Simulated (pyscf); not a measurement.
This saddle point was located with ωB97X-D3(BJ)/def2-SVP in PySCF.

```
C
H 1 1.0936
H 1 1.0936 2 116.08
H 1 1.0998 2 114.76 3 -137.70
H 1 1.4601 2 111.51 4 -93.30
O 5 1.0919 1 145.12 2 -65.41
Ru 6 1.8073 5 103.97 1 -0.10
O 7 1.6555 6 112.29 5 84.18
O 7 1.6556 8 133.93 6 165.17
```

Surface: singlet, charge 0. Lowest wavenumbers (cm⁻¹): 1388i, 99, 131, 141, 259.

Task: Which two sides does it connect, and which bonds change?

Result: O=Ru(=O)=O [singlet] + CH₄ <-> H₃C–Ru(=O)(=O)–OH [singlet], an addition across a multiple bond or ene-type step read from left to right: C–H broken and C–Ru, H–O formed. At ωB97M-D3(BJ)/def2-TZVP it lies +49.4 kcal/mol from the left side and +79.3 kcal/mol from the right (each side as separated species at their lowest minima found). The other spin state of H₃C–Ru(=O)(=O)–OH [singlet] is not in these data. This is the saddle that the search found; another between the same sides may lie lower. A restricted solution here is unstable towards spin polarisation, so biradical character is likely and single-reference numbers are less safe. Elements past Kr carry the def2 core potentials, without spin-orbit coupling.
